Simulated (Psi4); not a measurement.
# singlet C2H5Mg+ at 3 levels

We compute a comparison of 3 runs (BHLYP/def2-SVPD, M06-2X/def2-SVPD, wB97X/def2-SVPD) of singlet C2H5Mg+. 

The calculation is run with Psi4 1.11.

1 further run of the same task is left out (set aside as unsound or not needed).

## Step 1: Starting point

C2H5Mg+: 8 atoms, total charge +1, spin state singlet. As SMILES of the parent species, `C[CH2][Mg]`. The coordinates come from a PBE0-D4/def2-TZVP relaxation. That shape belongs to the parent species and isn't relaxed for this state.

Bond lengths: C1–C2 1.523 Å, C2–Mg3 2.144 Å, C1–H4 1.098 Å, C1–H5 1.094 Å, C1–H6 1.094 Å, C2–H7 1.097 Å, C2–H8 1.096 Å. Some angles: C1–C2–Mg3 115.2°, C1–C2–H7 111.1°, C1–C2–H8 111.1°, Mg3–C2–H7 106.2°, Mg3–C2–H8 106.2°, C2–C1–H4 112.4°, C2–C1–H5 112.1°, C2–C1–H6 112.1°, H7–C2–H8 106.5°, H4–C1–H5 106.6°.

## Step 2: Energy and forces at BHLYP/def2-SVPD (run 1)

The input, c2h5mg.xyz:

```xyz
8
C2H5Mg
C     -0.504000     0.584100    -0.268400
C      0.312100    -0.638400     0.131900
Mg     2.136000    -0.216800     1.176100
H     -1.426400     0.315800    -0.799200
H      0.054600     1.252400    -0.931000
H     -0.804700     1.179700     0.599100
H      0.592000    -1.230700    -0.747400
H     -0.267500    -1.303400     0.783000
```

The input, c2h5mg.py:

```python
import psi4

psi4.set_memory(1600000000)
psi4.set_num_threads(1)
psi4.set_output_file('output.dat', False)

with open('c2h5mg.xyz') as f:
    atoms = ''.join(f.readlines()[2:])
m = psi4.geometry('1 1\n' + atoms + 'symmetry c1')

options = {'basis': 'def2-SVPD', 'puream': True, 'e_convergence': 1e-09, 'd_convergence': 1e-08, 'scf_type': 'pk', 'dft_radial_points': 99, 'dft_spherical_points': 590}
psi4.set_options(options)

e = psi4.gradient('bhhlyp')
print('gradient / Eh bohr^-1')
print(e.np.round(6))
```

Run with:

```console
$ python c2h5mg.py
```

output.dat:

```text
[...]
  Running in c1 symmetry.
[...]
  Nuclear repulsion =   76.807664808408987
[...]
  Multiplicity = 1
[...]
  Nalpha       = 14
  Nbeta        = 14
[...]
    Number of basis functions: 101
[...]
   @RKS iter   1:  -278.52482934823092   -9.75940e-02   6.77543e-03 ADIIS/DIIS
[...]
   @RKS iter  11:  -278.83368721643768   -1.48930e-11   6.54893e-09 DIIS
[...]
    Orbital Energies [Eh]
    ---------------------
    Doubly Occupied:
       1A    -47.964125     2A    -10.775992     3A    -10.738507
       4A     -3.649397     5A     -2.309679     6A     -2.309562
       7A     -2.307305     8A     -1.008807     9A     -0.849966
      10A     -0.669796    11A     -0.635043    12A     -0.597667
      13A     -0.565884    14A     -0.482176
[...]
  @RKS Final Energy:  -278.83368721643768
   => Energetics <=
    Nuclear Repulsion Energy =             76.8076648084089868
    One-Electron Energy =                -530.8380815564300974
    Two-Electron Energy =                 190.1259667550241659
    DFT Exchange-Correlation Energy =     -14.9292372234406905
    Empirical Dispersion Energy =           0.0000000000000000
    VV10 Nonlocal Energy =                  0.0000000000000000
    Total Energy =                       -278.8336872164376814
[...]
 Multipole Moments:
 ------------------------------------------------------------------------------------
     Multipole            Electronic (a.u.)      Nuclear  (a.u.)        Total (a.u.)
 ------------------------------------------------------------------------------------
 L = 1.  Multiply by 2.5417464519 to convert [e a0] to [Debye]
 Dipole X            :          8.2462101           -5.8789063            2.3673038
 Dipole Y            :         -0.7256179            0.6971001           -0.0285178
 Dipole Z            :          4.5963569           -3.2684282            1.3279288
 Magnitude           :                                                    2.7144678
[...]
  -Total Gradient:
     Atom            X                  Y                   Z
    ------   -----------------  -----------------  -----------------
       1       -0.008561700472    -0.010307335885    -0.005309296632
       2        0.014311503210     0.003531893813     0.008282814202
       3        0.006226834632     0.001970969937     0.003588386083
       4       -0.003163598639     0.005305538595    -0.001527549012
       5        0.001596819009     0.001779651602     0.000195928446
       6        0.000931485634     0.001722799393     0.001396394342
       7       -0.005697147396    -0.002020991769    -0.003283566258
       8       -0.005649688259    -0.001982213592    -0.003346177852
[...]
```

On the terminal:

```text
gradient / Eh bohr^-1
[[-0.008562 -0.010307 -0.005309]
 [ 0.014312  0.003532  0.008283]
 [ 0.006227  0.001971  0.003588]
 [-0.003164  0.005306 -0.001528]
 [ 0.001597  0.00178   0.000196]
 [ 0.000931  0.001723  0.001396]
 [-0.005697 -0.002021 -0.003284]
 [-0.00565  -0.001982 -0.003346]]
```

Run time: 29 s. Hardware: 1 thread of Intel Xeon at 2.60GHz (Ice Lake), shared host; peak memory 0.75 GiB.

## Step 3: Energy and gradient at M06-2X/def2-SVPD (run 2)

The input, run.py:

```python
import psi4

psi4.set_memory(1600000000)
psi4.set_num_threads(1)
psi4.core.set_output_file('c2h5mg.out', False)

molecule = psi4.geometry("""
1 1
C     -0.95242197     1.10378903    -0.50720249
C      0.58978352    -1.20640116     0.24925488
Mg     4.03645500    -0.40969262     2.22250690
H     -2.69550534     0.59677551    -1.51026912
H      0.10317905     2.36669300    -1.75933502
H     -1.52066261     2.22930991     1.13213492
H      1.11871787    -2.32568594    -1.41238131
H     -0.50550174    -2.46306903     1.47965556
units au
symmetry c1
""")

psi4.set_options({
    'basis': 'def2-SVPD',
    'puream': True,
    'e_convergence': 1e-09,
    'd_convergence': 1e-08,
    'scf_type': 'pk',
    'dft_radial_points': 99,
    'dft_spherical_points': 590,
})

E, wfn = psi4.gradient("m06-2x", molecule=molecule, return_wfn=True)
print('gradient / Eh bohr^-1')
print(E.np.round(6))
print(f'energy = {wfn.energy():.10f} Eh')
```

Run with:

```console
$ python run.py
```

c2h5mg.out:

```text
[...]
  Running in c1 symmetry.
[...]
  Nuclear repulsion =   76.807664815574071
[...]
  Multiplicity = 1
[...]
  Nalpha       = 14
  Nbeta        = 14
[...]
    Number of basis functions: 101
[...]
   @RKS iter   1:  -278.50136012210368   -2.67012e-02   6.97193e-03 ADIIS/DIIS
[...]
   @RKS iter  12:  -278.82296045516574   -1.98952e-12   1.65055e-09 DIIS
[...]
    Orbital Energies [Eh]
    ---------------------
    Doubly Occupied:
       1A    -47.864027     2A    -10.741155     3A    -10.700246
       4A     -3.608509     5A     -2.299210     6A     -2.299104
       7A     -2.296841     8A     -0.999188     9A     -0.844245
      10A     -0.671209    11A     -0.636870    12A     -0.598391
      13A     -0.566507    14A     -0.488976
[...]
  @RKS Final Energy:  -278.82296045516574
   => Energetics <=
    Nuclear Repulsion Energy =             76.8076648155740713
    One-Electron Energy =                -530.7683178924687581
    Two-Electron Energy =                 188.9327693197502072
    DFT Exchange-Correlation Energy =     -13.7950766980212851
    Empirical Dispersion Energy =           0.0000000000000000
    VV10 Nonlocal Energy =                  0.0000000000000000
    Total Energy =                       -278.8229604551657417
[...]
 Multipole Moments:
 ------------------------------------------------------------------------------------
     Multipole            Electronic (a.u.)      Nuclear  (a.u.)        Total (a.u.)
 ------------------------------------------------------------------------------------
 L = 1.  Multiply by 2.5417464519 to convert [e a0] to [Debye]
 Dipole X            :          8.1059389           -5.8789063            2.2270326
 Dipole Y            :         -0.7327800            0.6971001           -0.0356799
 Dipole Z            :          4.5172498           -3.2684282            1.2488216
 Magnitude           :                                                    2.5535275
[...]
  -Total Gradient:
     Atom            X                  Y                   Z
    ------   -----------------  -----------------  -----------------
       1       -0.010245750378    -0.009348391342    -0.006209111651
       2        0.013161697706     0.001281913263     0.007529438108
       3        0.006644300230     0.001839946302     0.003816673320
       4        0.000110031804     0.006592009427     0.000372284611
       5       -0.000546429477    -0.000459107700     0.002627847426
       6        0.001977657146    -0.000245884725    -0.001851559160
       7       -0.007278639181     0.000013596561     0.000050504586
       8       -0.003714464900     0.000350534849    -0.006274010781
[...]
```

On the terminal:

```text
gradient / Eh bohr^-1
[[-1.0246e-02 -9.3480e-03 -6.2090e-03]
 [ 1.3162e-02  1.2820e-03  7.5290e-03]
 [ 6.6440e-03  1.8400e-03  3.8170e-03]
 [ 1.1000e-04  6.5920e-03  3.7200e-04]
 [-5.4600e-04 -4.5900e-04  2.6280e-03]
 [ 1.9780e-03 -2.4600e-04 -1.8520e-03]
 [-7.2790e-03  1.4000e-05  5.1000e-05]
 [-3.7140e-03  3.5100e-04 -6.2740e-03]]
energy = -278.8229604552 Eh
```

It took 66 s on 1 thread of Intel Xeon at 2.60GHz (Ice Lake), shared host; peak memory 0.77 GiB.

## Step 4: Energy and forces at wB97X/def2-SVPD (run 3)

The input, run.py:

```python
import psi4

psi4.set_memory('1600 MB')
psi4.set_num_threads(1)
psi4.set_output_file('run.log', False)

molecule = psi4.geometry("""
1 1
C     -0.504000     0.584100    -0.268400
C      0.312100    -0.638400     0.131900
Mg     2.136000    -0.216800     1.176100
H     -1.426400     0.315800    -0.799200
H      0.054600     1.252400    -0.931000
H     -0.804700     1.179700     0.599100
H      0.592000    -1.230700    -0.747400
H     -0.267500    -1.303400     0.783000
symmetry c1
""")

psi4.set_options({
    'basis': 'def2-SVPD',
    'reference': 'rks',
    'puream': True,
    'e_convergence': 1e-09,
    'd_convergence': 1e-08,
    'scf_type': 'pk',
    'dft_radial_points': 99,
    'dft_spherical_points': 590,
})

e, wfn = psi4.gradient("wb97x", molecule=molecule, return_wfn=True)
psi4.oeprop(wfn, "DIPOLE", "QUADRUPOLE", "MULLIKEN_CHARGES")
print('gradient / Eh bohr^-1')
print(e.np.round(6))
print(f'energy = {wfn.energy():.10f} Eh')
```

Run with:

```console
$ python run.py
```

run.log:

```text
[...]
  Running in c1 symmetry.
[...]
  Nuclear repulsion =   76.807664808408987
[...]
  Multiplicity = 1
[...]
  Nalpha       = 14
  Nbeta        = 14
[...]
    Number of basis functions: 101
[...]
   @RKS iter   1:  -278.60450596337239   -2.12131e-01   6.10190e-03 ADIIS/DIIS
[...]
   @RKS iter  12:  -278.85523642938654   -5.79803e-12   3.03447e-09 DIIS
[...]
  @RKS Final Energy:  -278.85523642938654
   => Energetics <=
    Nuclear Repulsion Energy =             76.8076648084089868
    One-Electron Energy =                -530.8508367122117306
    Two-Electron Energy =                 195.9637358811547188
    DFT Exchange-Correlation Energy =     -20.7758004067384796
    Empirical Dispersion Energy =           0.0000000000000000
    VV10 Nonlocal Energy =                  0.0000000000000000
    Total Energy =                       -278.8552364293865367
[...]
  -Total Gradient:
     Atom            X                  Y                   Z
    ------   -----------------  -----------------  -----------------
       1       -0.006977718347    -0.006738381871    -0.004249781466
       2        0.002555751982    -0.001171448505     0.001457135324
       3        0.009135564802     0.002360946931     0.005240290529
       4        0.000506099855     0.005348270078     0.000535645328
       5       -0.001028468701    -0.001604700515     0.003151405931
       6        0.002219025240    -0.001330199964    -0.002616106899
       7       -0.005004247730     0.001393484915     0.001400794731
       8       -0.001433143136     0.001731515541    -0.004935121730
[...]
 Multipole Moments:
 ------------------------------------------------------------------------------------
     Multipole            Electronic (a.u.)      Nuclear  (a.u.)        Total (a.u.)
 ------------------------------------------------------------------------------------
 L = 1.  Multiply by 2.5417464519 to convert [e a0] to [Debye]
 Dipole X            :          8.4483821           -5.8789063            2.5694758
 Dipole Y            :         -0.7008178            0.6971001           -0.0037176
 Dipole Z            :          4.7110601           -3.2684282            1.4426319
 Magnitude           :                                                    2.9467621
 L = 2.  Multiply by 1.3450342976 to convert [e a0^2] to [Debye ang]
 Quadrupole XX       :       -156.6407417          152.2786320           -4.3621097
 Quadrupole XY       :         28.8500986          -29.1122469           -0.2621483
[...]
```

The script printed:

```text
gradient / Eh bohr^-1
[[-0.006978 -0.006738 -0.00425 ]
 [ 0.002556 -0.001171  0.001457]
 [ 0.009136  0.002361  0.00524 ]
 [ 0.000506  0.005348  0.000536]
 [-0.001028 -0.001605  0.003151]
 [ 0.002219 -0.00133  -0.002616]
 [-0.005004  0.001393  0.001401]
 [-0.001433  0.001732 -0.004935]]
energy = -278.8552364294 Eh
```

It took 38 s on 1 thread of Intel Xeon at 2.60GHz (Ice Lake), shared host; peak memory 0.85 GiB.

## Step 5: All runs side by side

```csv
run,level,energy (Eh),HOMO energy (eV),LUMO energy (eV),HOMO–LUMO gap (eV),wall time
1,BHLYP/def2-SVPD,-278.833687,-13.12,-7.72,5.41,29 s
2,M06-2X/def2-SVPD,-278.822960,-13.31,-7.84,5.47,66 s
3,wB97X/def2-SVPD,-278.855236,-14.24,-6.40,7.83,38 s
```

## Step 6: Summary of results

```
                       quantity          value
            run 3: total energy  -278.85524 Eh
             run 3: HOMO energy      -14.24 eV
             run 3: LUMO energy       -6.40 eV
           run 3: HOMO–LUMO gap        7.83 eV
run 3: largest force on an atom     0.555 eV/Å
```

**Reading.** The HOMO–LUMO gap runs from 5.41 eV (BHLYP/def2-SVPD) to 7.83 eV (wB97X/def2-SVPD). Totals of different functionals can't be ranked against each other. All runs together took 2.2 min, the longest 66 s.
